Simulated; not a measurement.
```yaml
crystal:
  periodic: [false, false, false]
  atoms:
    - {symbol: C, position_ang: [-0.048699, 1.078480, -0.433530]}
    - {symbol: C, position_ang: [0.569309, 0.148922, -0.002426]}
    - {symbol: C, position_ang: [-0.162703, -1.026025, 0.290098]}
    - {symbol: O, position_ang: [-0.137945, -0.579485, 1.337086]}
    - {symbol: H, position_ang: [-1.000587, 1.377408, -0.503736]}
    - {symbol: H, position_ang: [0.767285, 2.025318, -0.820908]}
    - {symbol: H, position_ang: [1.462553, -0.096369, 0.105399]}
    - {symbol: H, position_ang: [0.231815, -2.073965, 0.056697]}
    - {symbol: H, position_ang: [-1.495258, -1.405492, -0.099871]}
basis:
  gaussian: {orbitals: def2-TZVPD, final_grid: {core_spheres: 5, valence_spheres: 4, degree: 11}}
total_charge: -1
magnetization: {spin_polarized: true, initial_magnetization: 1}
hamiltonian: {xc: {name: BHLYP}, dispersion: d3bjatm}
output: {forces: true}
```

```sh
$ dft run in.yaml --threads 4 --pin off --events-out ev --progress --plain --max-ram 10444MiB
```

Output, abridged:

```
Error: a molecule whose nuclei and cores have a total charge of 31 cannot have a net charge of -1 together with 1 unpaired electrons
```

In this input the number of unpaired electrons doesn't fit the electron count. The input was rejected before any iteration.
